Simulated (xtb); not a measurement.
**[C5H10]+ (SMILES C[CH+][CH]CC) at GFN2-xTB**

Aim: the energy change on altering one bond length of [C5H10]+ at GFN2-xTB, from 2 runs. 

The results are computed with xtb 6.7.1.

2 further runs of the same task are left out: 2 set aside as unsound or not needed.

## Step 1: Starting point

[C5H10]+: 15 atoms, total charge +1, spin state doublet. SMILES: `C[CH+][CH]CC`. The coordinates come from a GFN2-xTB relaxation. This is one conformer, not always the lowest.

Bond lengths: C1–C2 1.451 Å, C2–C3 1.375 Å, C3–C4 1.456 Å, C4–C5 1.509 Å, C1–H6 1.098 Å, C1–H7 1.098 Å, C1–H8 1.087 Å, C2–H9 1.084 Å, C3–H10 1.085 Å, C4–H11 1.106 Å, C4–H12 1.106 Å, C5–H13 1.090 Å, C5–H14 1.090 Å, C5–H15 1.086 Å. Some angles: C1–C2–C3 123.8°, C2–C3–C4 126.3°, C3–C4–C5 119.6°, C1–C2–H9 116.9°, C3–C2–H9 119.2°, C2–C1–H6 110.2°, C2–C1–H7 109.9°, C2–C1–H8 113.6°, C2–C3–H10 117.9°, C4–C3–H10 115.8°.

## Step 2: Energy and gradient at GFN2-xTB

Contents of input.xyz:

```xyz
15
C5H10
C     -1.213790     1.327140     1.661480
C     -0.436600     0.740400     0.585640
C     -0.274590    -0.613080     0.408920
C      0.491330    -1.258630    -0.648020
C      1.200740    -0.414460    -1.677650
H     -1.971760     2.007720     1.252840
H     -0.584270     2.008370     2.249640
H     -1.677660     0.592330     2.313900
H      0.036420     1.424990    -0.108340
H     -0.757240    -1.278190     1.116890
H      1.204680    -1.953920    -0.167340
H     -0.174740    -1.987660    -1.146530
H      0.501210     0.200900    -2.243740
H      1.926300     0.256320    -1.217620
H      1.729960    -1.052250    -2.380050
```

Started as:

```bash
xtb input.xyz --grad --json -c 1 --uhf 1 > xtb.out
```

The program printed:

```text
* xtb version 6.7.1
   ID    Z sym.   atoms
    1    6 C      1-5
    2    1 H      6-15

           -------------------------------------------------
          |                Calculation Setup                |
           -------------------------------------------------

          program call               : xtb input.xyz --grad --json -c 1 --uhf 1
          coordinate file            : input.xyz
          omp threads                :                     1

           -------------------------------------------------
          |                 G F N 2 - x T B                 |
           -------------------------------------------------

      * Hamiltonian:
        H0-scaling (s, p, d)           1.850000    2.230000    2.230000
        zeta-weighting                 0.500000
      * Dispersion:
        s8                             2.700000
        a1                             0.520000
        a2                             5.000000
        s9                             5.000000
      * Repulsion:
        kExp                           1.500000    1.000000
        rExp                           1.000000
      * Coulomb:
        alpha                          2.000000
        third order                    shell-resolved
        anisotropic                    true
        a3                             3.000000
        a5                             4.000000
        cn-shift                       1.200000
        cn-exp                         4.000000
        max-rad                        5.000000

          ...................................................
          :                      SETUP                      :
          :.................................................:
          :  # basis functions                  30          :
          :  # atomic orbitals                  30          :
          :  # shells                           20          :
          :  # electrons                        29          :
          :  max. iterations                   250          :
          :  Hamiltonian                  GFN2-xTB          :
          :  restarted?                      false          :
          :  GBSA solvation                  false          :
          :  PC potential                    false          :
          :  electronic temp.          300.0000000     K    :
          :  accuracy                    1.0000000          :
          :  -> integral cutoff          0.2500000E+02      :
          :  -> integral neglect         0.1000000E-07      :
          :  -> SCF convergence          0.1000000E-05 Eh   :
          :  -> wf. convergence          0.1000000E-03 e    :
          :  Broyden damping             0.4000000          :
          :  net charge                          1          :
          :  unpaired electrons                  1          :
          ...................................................

 iter      E             dE          RMSdq      gap      omega  full diag
   1    -15.5004712 -0.155005E+02  0.383E+00    4.69       0.0  T
   2    -15.5325916 -0.321203E-01  0.180E+00    4.08       1.0  T
   3    -15.5292963  0.329527E-02  0.163E+00    4.59       1.0  T
   4    -15.5494926 -0.201963E-01  0.254E-01    4.34       1.0  T
   5    -15.5498292 -0.336616E-03  0.110E-01    4.35       1.0  T
   6    -15.5498977 -0.684465E-04  0.539E-02    4.35       1.0  T
   7    -15.5499012 -0.354872E-05  0.227E-02    4.35       1.1  T
   8    -15.5499052 -0.399704E-05  0.532E-03    4.35       4.9  T
   9    -15.5499054 -0.220667E-06  0.213E-03    4.35      12.1  T
  10    -15.5499055 -0.474760E-07  0.576E-04    4.35      44.8  T
  11    -15.5499055 -0.133923E-08  0.168E-04    4.35     153.9  T

   *** convergence criteria satisfied after 11 iterations ***

         #    Occupation            Energy/Eh            Energy/eV
      -------------------------------------------------------------
         1        2.0000           -0.8441123             -22.9695
       ...           ...                  ...                  ...
         9        2.0000           -0.6750917             -18.3702
        10        2.0000           -0.6625466             -18.0288
        11        2.0000           -0.6475391             -17.6204
        12        2.0000           -0.6304146             -17.1545
        13        2.0000           -0.6244299             -16.9916
        14        2.0000           -0.6191038             -16.8467
        15        1.0000           -0.5873618             -15.9829 (HOMO)
        16                         -0.4273822             -11.6297 (LUMO)
        17                         -0.0921385              -2.5072
        18                         -0.0631882              -1.7194
        19                         -0.0558697              -1.5203
        20                         -0.0471253              -1.2823
       ...                                ...                  ...
        30                          0.3192942               8.6884
      -------------------------------------------------------------
                  HL-Gap            0.1599797 Eh            4.3533 eV
             Fermi-level           -0.5553015 Eh          -15.1105 eV

 SCC (total)                   0 d,  0 h,  0 min,  0.005 sec
 SCC setup                      ...        0 min,  0.000 sec (  1.322%)
 Dispersion                     ...        0 min,  0.000 sec (  1.079%)
 classical contributions        ...        0 min,  0.000 sec (  0.375%)
 integral evaluation            ...        0 min,  0.001 sec ( 13.884%)
 iterations                     ...        0 min,  0.002 sec ( 47.929%)
 molecular gradient             ...        0 min,  0.002 sec ( 33.669%)
 printout                       ...        0 min,  0.000 sec (  1.587%)

         :::::::::::::::::::::::::::::::::::::::::::::::::::::
         ::                     SUMMARY                     ::
         :::::::::::::::::::::::::::::::::::::::::::::::::::::
         :: total energy             -15.287466664944 Eh    ::
         :: gradient norm              0.000276198332 Eh/a0 ::
         :: HOMO-LUMO gap              4.353268035522 eV    ::
         ::.................................................::
         :: SCC energy               -15.549896546403 Eh    ::
         :: -> isotropic ES            0.090014241837 Eh    ::
         :: -> anisotropic ES         -0.016121239795 Eh    ::
         :: -> anisotropic XC          0.014704699145 Eh    ::
         :: -> dispersion             -0.006059848261 Eh    ::
         :: repulsion energy           0.262429881459 Eh    ::
         :: add. restraining           0.000000000000 Eh    ::
         :: total charge               1.000000000205 e     ::
         :::::::::::::::::::::::::::::::::::::::::::::::::::::

           -------------------------------------------------
          |                Property Printout                |
           -------------------------------------------------

    * Orbital Energies and Occupations

         #    Occupation            Energy/Eh            Energy/eV
      -------------------------------------------------------------
         1        2.0000           -0.8441123             -22.9695
       ...           ...                  ...                  ...
         3        2.0000           -0.7882798             -21.4502
         4        2.0000           -0.7679434             -20.8968
         5        2.0000           -0.7373445             -20.0642
         6        2.0000           -0.7146751             -19.4473
         7        2.0000           -0.7026617             -19.1204
         8        2.0000           -0.6924537             -18.8426
         9        2.0000           -0.6750917             -18.3702
        10        2.0000           -0.6625466             -18.0288
        11        2.0000           -0.6475391             -17.6204
        12        2.0000           -0.6304146             -17.1545
        13        2.0000           -0.6244299             -16.9916
        14        2.0000           -0.6191038             -16.8467
        15        1.0000           -0.5873618             -15.9829 (HOMO)
        16                         -0.4273822             -11.6297 (LUMO)
        17                         -0.0921385              -2.5072
        18                         -0.0631882              -1.7194
        19                         -0.0558697              -1.5203
        20                         -0.0471253              -1.2823
        21                         -0.0327726              -0.8918
        22                          0.0022539               0.0613
        23                          0.0098190               0.2672
        24                          0.0261379               0.7112
        25                          0.0352522               0.9593
        26                          0.0758225               2.0632
       ...                                ...                  ...
        30                          0.3192942               8.6884
      -------------------------------------------------------------
                  HL-Gap            0.1599797 Eh            4.3533 eV
             Fermi-level           -0.5553015 Eh          -15.1105 eV

     #   Z          covCN         q      C6AA      α(0)
     1   6 C        3.755    -0.127    23.001     6.838
     2   6 C        2.887     0.033    27.257     8.559
     3   6 C        2.890     0.015    27.673     8.625
     4   6 C        3.802    -0.058    21.621     6.620
     5   6 C        3.752    -0.130    23.051     6.847
     6   1 H        0.924     0.158     1.338     1.809
     7   1 H        0.923     0.160     1.323     1.799
     8   1 H        0.925     0.106     1.732     2.058
     9   1 H        0.925     0.112     1.682     2.028
    10   1 H        0.925     0.107     1.726     2.055
    11   1 H        0.922     0.167     1.281     1.770
    12   1 H        0.922     0.167     1.280     1.770
    13   1 H        0.925     0.100     1.788     2.091
    14   1 H        0.925     0.099     1.796     2.096
    15   1 H        0.925     0.091     1.869     2.138

 Mol. C6AA /au·bohr⁶  :       1384.848012
 Mol. C8AA /au·bohr⁸  :      31089.863654
 Mol. α(0) /au        :         57.101678

Wiberg/Mayer (AO) data.
largest (>0.10) Wiberg bond orders for each atom

 ---------------------------------------------------------------------------
     #   Z sym  total        # sym  WBO       # sym  WBO       # sym  WBO
 ---------------------------------------------------------------------------
     1   6 C    3.979 --     2 C    1.196     8 H    0.973     6 H    0.867
                             7 H    0.862
     2   6 C    3.880 --     3 C    1.522     1 C    1.196     9 H    0.952
     3   6 C    3.908 --     2 C    1.522     4 C    1.187    10 H    0.954
     4   6 C    3.983 --     3 C    1.187     5 C    1.042    11 H    0.835
                            12 H    0.834
     5   6 C    3.983 --     4 C    1.042    15 H    0.979    14 H    0.940
                            13 H    0.939
     6   1 H    0.972 --     1 C    0.867
     7   1 H    0.971 --     1 C    0.862
     8   1 H    0.989 --     1 C    0.973
     9   1 H    0.988 --     2 C    0.952
    10   1 H    0.989 --     3 C    0.954
    11   1 H    0.967 --     4 C    0.835
    12   1 H    0.967 --     4 C    0.834
    13   1 H    0.989 --     5 C    0.939
    14   1 H    0.990 --     5 C    0.940
    15   1 H    0.992 --     5 C    0.979
 ---------------------------------------------------------------------------

Topologies differ in total number of bonds
Writing topology from bond orders to xtbtopo.mol

molecular dipole:
                 x           y           z       tot (Debye)
 q only:       -0.261      -0.021       0.378
   full:       -0.281      -0.053       0.408       1.267
molecular quadrupole (traceless):
                xx          xy          yy          xz          yz          zz
 q only:       -3.790      -5.119       2.955      -6.941       6.851       0.835
  q+dip:       -4.451      -5.033       4.377      -6.734       6.667       0.074
   full:       -3.753      -5.015       3.475      -6.041       6.722       0.278

           -------------------------------------------------
          | TOTAL ENERGY              -15.287466664944 Eh   |
          | GRADIENT NORM               0.000276198332 Eh/α |
          | HOMO-LUMO GAP               4.353268035522 eV   |
           -------------------------------------------------

------------------------------------------------------------------------
------------------------------------------------------------------------
 total:
 * wall-time:     0 d,  0 h,  0 min,  0.013 sec
 *  cpu-time:     0 d,  0 h,  0 min,  0.013 sec
 * ratio c/w:     1.000 speedup
 SCF:
 * wall-time:     0 d,  0 h,  0 min,  0.005 sec
 *  cpu-time:     0 d,  0 h,  0 min,  0.005 sec
 * ratio c/w:     1.000 speedup
```

Standard error:

```text
normal termination of xtb
```

Wall time 0.034 s (1 thread of Intel Xeon Platinum 8375C at 2.90GHz (Ice Lake), shared host).

[end of part 1 of 2]
